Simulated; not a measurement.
A made-up structure of C₄H, doublet:

```
5
angstrom
C 0.6972 -2.2028 1.6035
C 0.2450 -1.1852 0.7067
C -0.0459 0.0535 -0.0737
C -0.3257 1.1772 -0.8006
H -0.5707 2.1574 -1.4359
```

It is relaxed with PBE-D4/def2-SVP and then PBE0-D4/def2-TZVP. Atoms count as bonded within 1.22 times the sum of their covalent radii (H–H: 0.88 Å). The end point is not checked to be a true minimum.

Question: Does its bonding change? (A judgement: the text doesn't fix the answer.)

Answer: Computed: No: no bond forms or breaks.

Where it ends: The first stage lowers the energy by 1.70 eV in 6 steps. It ends as C₄H ([C][C][C][CH]):
```xyz
5
angstrom
C 0.6227 -1.9667 1.4319
C 0.2189 -1.0581 0.6311
C -0.0413 0.0476 -0.0661
C -0.2909 1.0509 -0.7150
H -0.5094 1.9263 -1.2819
```

Labels in which every atom is bracketed show which atoms are joined, not bond orders.

For scale, one of the runs: PBE0-D4/def2-TZVP relaxation, 130 basis functions, launched by `dft run in.yaml --threads 2 --pin off --events-out ev --progress --plain --max-ram 4352MiB`. The run took about 30 s on 2 CPU threads of an Arm Neoverse V2 (shared host).
